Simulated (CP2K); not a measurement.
# AM1 run of BH2S2 (SMILES S[B]S)

What is the vertical electron affinity of BH2S2 at AM1? 

Program for the calculation: CP2K 2026.2.

4 further runs of the same task are left out: 2 that didn't finish, 2 set aside as unsound or not needed.

## 1. The molecule

BH2S2: 5 atoms, total charge 0, spin state doublet. SMILES: `S[B]S`. The coordinates come from a GFN2-xTB relaxation. This is one conformer, not always the lowest.

Bond lengths: S1–B2 1.756 Å, B2–S3 1.756 Å, S1–H4 1.338 Å, S3–H5 1.339 Å. Angles: S1–B2–S3 125.6°, B2–S1–H4 100.2°, B2–S3–H5 100.2°.

## 2. Energy and forces at AM1

molecule.pdb reads:

```
HETATM    1 S    MOL A   1      -1.423   0.100  -0.864  1.00  0.00           S
HETATM    2 B    MOL A   1      -0.033  -0.098   0.190  1.00  0.00           B
HETATM    3 S    MOL A   1       1.593   0.475  -0.143  1.00  0.00           S
HETATM    4 H    MOL A   1      -2.364  -0.509  -0.133  1.00  0.00           H
HETATM    5 H    MOL A   1       2.228   0.032   0.949  1.00  0.00           H
END
```

gas.inp reads:

```
&GLOBAL
  PROJECT gas
  RUN_TYPE ENERGY_FORCE
  PRINT_LEVEL MEDIUM
&END GLOBAL
&FORCE_EVAL
  METHOD Quickstep
  &DFT
    MULTIPLICITY 2
    SPIN_POLARIZED T
    &QS
      METHOD AM1
      EPS_DEFAULT 1.0E-10
      &SE
        &COULOMB
          CUTOFF [angstrom] 50
          RC_RANGE [angstrom] 0
        &END COULOMB
        &EXCHANGE
          CUTOFF [angstrom] 50
          RC_RANGE [angstrom] 0
        &END EXCHANGE
      &END SE
    &END QS
    &POISSON
      PERIODIC NONE
      POISSON_SOLVER ANALYTIC
    &END POISSON
    &SCF
      SCF_GUESS ATOMIC
      EPS_SCF 1.0E-07
      MAX_SCF 100
      ADDED_MOS 4
      &DIAGONALIZATION
        ALGORITHM STANDARD
      &END DIAGONALIZATION
      &MIXING
        METHOD DIRECT_P_MIXING
        ALPHA 0.4
      &END MIXING
    &END SCF
    &PRINT
      &MOMENTS
        PERIODIC F
        REFERENCE COM
        MAX_MOMENT 1
      &END MOMENTS
      &MO ON
        ENERGIES T
        OCCUPATION_NUMBERS T
        NDIGITS 6
        &EACH
          QS_SCF 0
        &END EACH
        ADD_LAST NUMERIC
      &END MO
      &HIRSHFELD OFF
      &END HIRSHFELD
    &END PRINT
  &END DFT
  &SUBSYS
    &CELL
      ABC 20.6 17 17.8
      PERIODIC NONE
    &END CELL
    &TOPOLOGY
      COORD_FILE_NAME molecule.pdb
      COORD_FILE_FORMAT PDB
      CONN_FILE_FORMAT OFF
      &CENTER_COORDINATES
      &END CENTER_COORDINATES
    &END TOPOLOGY
  &END SUBSYS
  &PRINT
    &FORCES ON
    &END FORCES
  &END PRINT
&END FORCE_EVAL
```

Started as:

```bash
$ OMP_NUM_THREADS=1 cp2k.psmp -i gas.inp > gas.out 2>&1
```

Output, cut to the lines that bear on the results:

```text
CP2K| version string:                                       CP2K version 2026.2
[...]
 GLOBAL| Method name                                                        CP2K
[...]
 GLOBAL| Run type                                                   ENERGY_FORCE
[...]
                             - Atoms:                                          5
[...]
                             - Spherical basis functions:                     14
[...]
 Number of electrons:                                                          9
[...]
     1 P_Mix/Diag. 0.40E+00    0.0     0.60388009       -15.2147001703 -1.52E+01
[...]
    26 DIIS/Diag.  0.35E-07    0.0     0.00000004       -17.8374791064 -1.28E-13
  *** SCF run converged in    26 steps ***
  Core-core repulsion energy [eV]:                            577.53573229569326
  Core Hamiltonian energy [eV]:                              -764.55387515563348
  Two-electron integral energy [eV]:                         -596.72869627608759
  Electronic energy [eV]:                                   -1062.91822329367733
  Total energy [eV]:                                         -485.38249099798406
  Atomic reference energy [eV]:                               486.13647882592875
  Heat of formation [kcal/mol]:                                17.38737374858649
[...]
 SE_DIPOLE| Moment [Debye]          0.39868775       1.35142328      -2.36186632
 SE_DIPOLE| Derivative [a.u.]       0.00000000       0.00000000       0.00000000
 ENERGY| Total FORCE_EVAL ( QS ) energy [hartree]            -17.837479106415863
 FORCES| Atomic forces [hartree/bohr]
 FORCES|   Atom     x               y               z               |f|
 FORCES|      1  4.69004117E-03 -3.84130702E-03  9.76756496E-03   1.14959754E-02
 FORCES|      2  2.77874677E-03  8.33990147E-03 -1.56086557E-02   1.79138361E-02
 FORCES|      3 -7.58660596E-03 -5.43533750E-03  7.01095321E-03   1.16727438E-02
 FORCES|      4  5.33660364E-03  1.06921390E-03  7.14195323E-04   5.48931978E-03
 FORCES|      5 -5.21878562E-03 -1.32470853E-04 -1.88405780E-03   5.55004015E-03
 FORCES| Sum     4.16333634E-17  6.93889390E-17 -1.11022302E-16
 FORCES| Total atomic force                                       1.37383090E-16
[...]
```

Run time: 0.9 s. Hardware: 1 thread of Intel Xeon 6975P-C (Granite Rapids), shared host; peak memory 0.19 GiB.

## 3. The singlet anion at the same level

molecule.pdb is that of step 2.

qs.inp reads:

```
&GLOBAL
   PROJECT_NAME qs
   RUN_TYPE ENERGY_FORCE
   PRINT_LEVEL MEDIUM
&END GLOBAL

&FORCE_EVAL
   METHOD Quickstep
   &DFT
      CHARGE -1
      MULTIPLICITY 1
      &QS
         METHOD AM1
         EPS_DEFAULT 1.0E-10
         &SE
            &COULOMB
               CUTOFF [angstrom] 50
               RC_RANGE [angstrom] 0
            &END COULOMB
            &EXCHANGE
               CUTOFF [angstrom] 50
               RC_RANGE [angstrom] 0
            &END EXCHANGE
         &END SE
      &END QS
      ! cluster boundary conditions
      &POISSON
         PERIODIC NONE
         POISSON_SOLVER ANALYTIC
      &END POISSON
      &SCF
         SCF_GUESS ATOMIC
         EPS_SCF 1.0E-07
         MAX_SCF 30
         &OT ON
            MINIMIZER DIIS
            PRECONDITIONER FULL_SINGLE_INVERSE
         &END OT
         &OUTER_SCF
            EPS_SCF 1.0E-07
            MAX_SCF 5
         &END OUTER_SCF
      &END SCF
      &PRINT
         &MOMENTS
            PERIODIC F
            REFERENCE COM
            MAX_MOMENT 1
         &END MOMENTS
         &MO_CUBES
            NLUMO 5
            NHOMO -1
            WRITE_CUBE F
         &END MO_CUBES
         &HIRSHFELD OFF
         &END HIRSHFELD
      &END PRINT
   &END DFT
   &SUBSYS
      &CELL
         ABC [angstrom] 20.6 17 17.8
         PERIODIC NONE
      &END CELL
      &TOPOLOGY
         COORD_FILE_NAME molecule.pdb
         COORD_FILE_FORMAT PDB
         CONN_FILE_FORMAT OFF
         &CENTER_COORDINATES
         &END CENTER_COORDINATES
      &END TOPOLOGY
   &END SUBSYS
   &PRINT
      &FORCES ON
      &END FORCES
   &END PRINT
&END FORCE_EVAL
```

Started as:

```bash
$ OMP_NUM_THREADS=1 cp2k.psmp -i qs.inp > qs.out 2>&1
```

Output, cut to the lines that bear on the results:

```text
CP2K| version string:                                       CP2K version 2026.2
[...]
 GLOBAL| Method name                                                        CP2K
[...]
 GLOBAL| Run type                                                   ENERGY_FORCE
[...]
                             - Atoms:                                          5
[...]
                             - Spherical basis functions:                     14
[...]
 Number of electrons:                                                         18
[...]
     1 OT DIIS     0.80E-01    0.0     0.27758414       -16.0952455393 -1.61E+01
[...]
    11 OT DIIS     0.80E-01    0.0     0.00000004       -17.8774989036 -4.87E-13
  *** SCF run converged in    11 steps ***
  Core-core repulsion energy [eV]:                            577.53573229569326
  Core Hamiltonian energy [eV]:                              -806.30833905166924
  Two-electron integral energy [eV]:                         -515.39775660808857
  Electronic energy [eV]:                                   -1064.00721735571369
  Total energy [eV]:                                         -486.47148506002031
  Atomic reference energy [eV]:                               486.13647882592875
  Heat of formation [kcal/mol]:                                -7.72542789733743
[...]
 SE_DIPOLE| Moment [Debye]          0.16374716       0.57508353      -0.97510916
 SE_DIPOLE| Derivative [a.u.]       0.00000000       0.00000000       0.00000000
 *** WARNING in qs_scf_post_se.F:140 :: Printing of MO cube files not ***
 *** implemented for Semi-Empirical method.                           ***
 ENERGY| Total FORCE_EVAL ( QS ) energy [hartree]            -17.877498903563165
 FORCES| Atomic forces [hartree/bohr]
 FORCES|   Atom     x               y               z               |f|
 FORCES|      1 -3.61738098E-02  1.27304058E-02 -4.18788863E-02   5.67842307E-02
 FORCES|      2 -1.02129850E-02 -3.44868575E-02  6.10855036E-02   7.08878491E-02
 FORCES|      3  4.69376527E-02  2.28825529E-02 -2.18760681E-02   5.66155175E-02
 FORCES|      4  1.18967030E-02  8.14574456E-04  4.24002121E-03   1.26559415E-02
 FORCES|      5 -1.24475609E-02 -1.94067564E-03 -1.57057046E-03   1.26954593E-02
 FORCES| Sum    -1.66533454E-16  5.55111512E-17 -2.49800181E-16
 FORCES| Total atomic force                                       3.05311332E-16
[...]
```

Wall time 1 s (1 thread of Intel Xeon 6975P-C (Granite Rapids), shared host); peak memory 0.19 GiB.

## 4. Results

At AM1:

| quantity | value |
| --- | --- |
| doublet BH2S2: total energy | -17.83748 Eh |
| doublet BH2S2: dipole moment | 2.75 D |
| doublet BH2S2: HOMO energy (highest over α and β) | -8.92 eV |
| doublet BH2S2: LUMO energy (lowest over α and β) | -0.76 eV |
| doublet BH2S2: heat of formation at this unrelaxed shape | 17.4 kcal/mol |
| doublet BH2S2: largest force on an atom | 0.921 eV/Å |
| singlet anion: total energy | -17.87750 Eh |
| singlet anion: heat of formation at this unrelaxed shape | -7.7 kcal/mol |
| singlet anion: largest force on an atom | 3.645 eV/Å |
| vertical electron affinity (to the singlet anion) | 1.089 eV |

At fixed nuclei the extra electron is bound by 1.09 eV (105 kJ/mol). The largest force (doublet BH2S2) is 0.92 eV/Å: the shape isn't a stationary point for this species at this level. A minimal valence basis can't be trusted even for the sign of an electron affinity.
